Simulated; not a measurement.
Input file for the program: R-PBE/def2-TZVPPD on CH4O (SMILES CO) with ghost functions, monomers drawn apart or pushed together. Files ending in .json are basis or fitting sets from the Basis Set Exchange.

Input:
```yaml
crystal:
  periodic: [false, false, false]
  atoms:
    - {symbol: C, position_ang: [0.30473498, -0.59284309, -0.15162985]}
    - {symbol: O, position_ang: [-0.63316476, 0.23900523, 0.53496838]}
    - {symbol: H, position_ang: [0.06471387, -1.65301963, -0.03585370]}
    - {symbol: H, position_ang: [1.27615295, -0.40581940, 0.30099330]}
    - {symbol: H, position_ang: [0.35465152, -0.34186060, -1.21450076]}
    - {symbol: H, position_ang: [-1.51248885, 0.08859780, 0.17305692]}
basis:
  gaussian:
    orbitals: def2-TZVPPD.json
    ghost_atoms:
      - {symbol: C, position_ang: [0.56544907, 0.52814717, 4.67066997]}
      - {symbol: O, position_ang: [-0.12487654, -0.50058691, 3.98791868]}
      - {symbol: H, position_ang: [1.47527383, 0.84125113, 4.14314255]}
      - {symbol: H, position_ang: [0.85672403, 0.13738990, 5.64603209]}
      - {symbol: H, position_ang: [-0.06090624, 1.41432279, 4.83045047]}
      - {symbol: H, position_ang: [-0.37506990, -0.17159152, 3.10960918]}
hamiltonian:
  xc: {name: PBE}
scf: {lower_state_search: off}
```

The log:

```
WARN dft: RAYON_NUM_THREADS=2 ignored (pool sized by the plan → 2); use --threads N
Functional definition: PBE
these checks for a lower state are left out or cut short: stability, starts, cluster_reference, orbital_swaps, neighbouring_geometries, increment
integrals: 0.17 GiB planned
1140 factors; their error is unknown
mean field: 1.41 GiB planned
mean field evaluation 1: about -3139.4931 eV, gradient 6.0e1 eV
mean field evaluation 2: about -3118.4316 eV, gradient 1.2e2 eV
mean field evaluation 4: about -3146.4525 eV, gradient 8.4e0 eV
mean field evaluation 8: about -3146.5885 eV, gradient 2.4e-2 eV
mean field evaluation 16: about -3146.5684 eV, gradient 9.4e-6 eV
mean field -3146.56837956 eV, -115.6342551282 hartree, gradient 1.2e-6 eV, S^2 0.000000; 0 other end points of the search recorded, 0 dependent functions left out
reference -3146.56842158 eV, -115.6342566724 hartree; 9, 9 occupied and 281, 281 virtual orbitals, 1140 factors
Total energy: -3146.56842158 eV, -115.6342566724 hartree
Checks for a lower state left out: stability, starts, cluster_reference, orbital_swaps, neighbouring_geometries, increment
```

The run converged.

Cost: very roughly 4 core-seconds.
